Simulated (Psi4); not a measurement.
# SiS (SMILES [Si-]#[S+]) at SCAN/heavy-aug-cc-pVDZ (sweep point 3)

Aim: the vertical ionisation energy of SiS at SCAN/heavy-aug-cc-pVDZ (sweep point 3), from 2 runs. 

The results are computed with Psi4 1.11.

### 1 The system as given

The species is SiS (2 atoms), meant as a singlet with charge 0. As SMILES, `[Si-]#[S+]`. Geometry: the measured bond length.

Bond lengths: Si1–S2 1.929 Å.

### 2 A single-point energy at SCAN/heavy-aug-cc-pVDZ (sweep point 3)

The input, calc.dat:

```
memory 1.6 GB

molecule {
  0 1
  Si     0.000000     0.000000     0.000000
  S      0.000000     0.000000     1.929321
  symmetry c1
}

set {
  basis                heavy-aug-cc-pVDZ
  puream               true
  scf_type             pk
  dft_radial_points    99
  dft_spherical_points 590
}

energy('scan')
```

Command:

```console
$ psi4 calc.dat calc.out -n 1
```

calc.out:

```text
[...]
  Running in c1 symmetry.
[...]
  Nuclear repulsion =   61.439073741528752
[...]
  Multiplicity = 1
[...]
  Nalpha       = 15
  Nbeta        = 15
[...]
    Number of basis functions: 54
[...]
   @RKS iter   1:  -687.64284541649113   -2.03409e-01   7.05356e-03 DIIS/ADIIS
[...]
   @RKS iter   8:  -687.74294163103593   -1.24351e-07   4.44306e-07 DIIS
[...]
    Orbital Energies [Eh]
    ---------------------
    Doubly Occupied:
       1A    -88.542981     2A    -65.915281     3A     -7.859360
       4A     -5.801994     5A     -5.801994     6A     -5.801962
       7A     -5.259333     8A     -3.604736     9A     -3.604736
      10A     -3.599050    11A     -0.686616    12A     -0.414129
      13A     -0.276542    14A     -0.276542    15A     -0.267389
[...]
  @RKS Final Energy:  -687.74294163103593
   => Energetics <=
    Nuclear Repulsion Energy =             61.4390737415287518
    One-Electron Energy =               -1073.3982941792771726
    Two-Electron Energy =                 370.8101878887079010
    DFT Exchange-Correlation Energy =     -46.5939090819954416
    Empirical Dispersion Energy =           0.0000000000000000
    VV10 Nonlocal Energy =                  0.0000000000000000
    Total Energy =                       -687.7429416310359329
[...]
 Multipole Moments:
 ------------------------------------------------------------------------------------
     Multipole            Electronic (a.u.)      Nuclear  (a.u.)        Total (a.u.)
 ------------------------------------------------------------------------------------
 L = 1.  Multiply by 2.5417464519 to convert [e a0] to [Debye]
 Dipole X            :          0.0000000            0.0000000            0.0000000
 Dipole Y            :         -0.0000000            0.0000000           -0.0000000
 Dipole Z            :         -0.6340496            0.0013275           -0.6327221
 Magnitude           :                                                    0.6327221
[...]
```

Wall time 6.9 s (1 thread of Intel Xeon Platinum 8375C at 2.90GHz (Ice Lake), shared host); peak memory 0.74 GiB.

### 3 The doublet cation, same level

The input, input.in:

```
memory 1600 mb

molecule {
  1 2
  Si     0.000000     0.000000     0.000000
  S      0.000000     0.000000     1.929321
  units angstrom
  symmetry c1
}

set reference uks
set puream true
set scf_type pk
set dft_radial_points 99
set dft_spherical_points 590
set maxiter 150

E, wfn = energy('scan/heavy-aug-cc-pVDZ', return_wfn=True)
```

Command:

```console
$ psi4 -n 1 input.in input.out
```

input.out:

```text
[...]
  Running in c1 symmetry.
[...]
  Nuclear repulsion =   61.439073741528752
[...]
  Multiplicity = 2
[...]
  Nalpha       = 15
  Nbeta        = 14
[...]
    Number of basis functions: 54
[...]
   @UKS iter   1:  -687.27405594261768    1.65381e-01   6.18470e-03 DIIS/ADIIS
[...]
   @UKS iter   9:  -687.36072298811746   -8.10963e-07   6.30917e-07 DIIS
[...]
   @S^2 Observed:                7.621021259E-01
[...]
    Orbital Energies [Eh]
    ---------------------
    Alpha Occupied:
       1A    -88.842027     2A    -66.242122     3A     -8.153107
       4A     -6.104009     5A     -6.093409     6A     -6.093409
       7A     -5.579745     8A     -3.925319     9A     -3.924126
      10A     -3.924126    11A     -0.969442    12A     -0.702860
      13A     -0.571059    14A     -0.533136    15A     -0.533136
    Alpha Virtual:
      16A     -0.375132    17A     -0.375132    18A     -0.213429
      19A     -0.138740    20A     -0.098323    21A     -0.098306
      22A     -0.092193    23A     -0.092193    24A     -0.078835
      25A     -0.070091    26A     -0.058184    27A     -0.058184
[...]
  @UKS Final Energy:  -687.36072298811746
   => Energetics <=
    Nuclear Repulsion Energy =             61.4390737415287518
    One-Electron Energy =               -1064.5399020084751101
    Two-Electron Energy =                 362.0442950530222674
    DFT Exchange-Correlation Energy =     -46.3041897741934818
    Empirical Dispersion Energy =           0.0000000000000000
    VV10 Nonlocal Energy =                  0.0000000000000000
    Total Energy =                       -687.3607229881174590
[...]
 Multipole Moments:
 ------------------------------------------------------------------------------------
     Multipole            Electronic (a.u.)      Nuclear  (a.u.)        Total (a.u.)
 ------------------------------------------------------------------------------------
 L = 1.  Multiply by 2.5417464519 to convert [e a0] to [Debye]
 Dipole X            :          0.0000000            0.0000000            0.0000000
 Dipole Y            :          0.0000000            0.0000000            0.0000000
 Dipole Z            :         -1.4143867            0.0013275           -1.4130592
 Magnitude           :                                                    1.4130592
[...]
```

Wall time 9 s (1 thread of Intel Xeon Platinum 8375C at 2.90GHz (Ice Lake), shared host); peak memory 0.74 GiB.

### 4 Summary of results

At SCAN/heavy-aug-cc-pVDZ (sweep point 3):

```
                                          quantity          value
                         singlet SiS: total energy  -687.74294 Eh
                        singlet SiS: dipole moment         1.61 D
                          singlet SiS: HOMO energy       -7.28 eV
                          singlet SiS: LUMO energy       -3.07 eV
                        singlet SiS: HOMO–LUMO gap        4.21 eV
                      doublet cation: total energy  -687.36072 Eh
doublet cation: HOMO energy (highest over α and β)      -14.39 eV
 doublet cation: LUMO energy (lowest over α and β)      -13.39 eV
                              doublet cation: ⟨S²⟩          0.762
vertical ionisation energy (to the doublet cation)      10.401 eV
```

**Reading.** The vertical ionisation energy comes to 10.40 eV (240 kcal/mol). −ε(HOMO) before ionisation, 7.28 eV, is 3.12 eV below this ionisation energy.
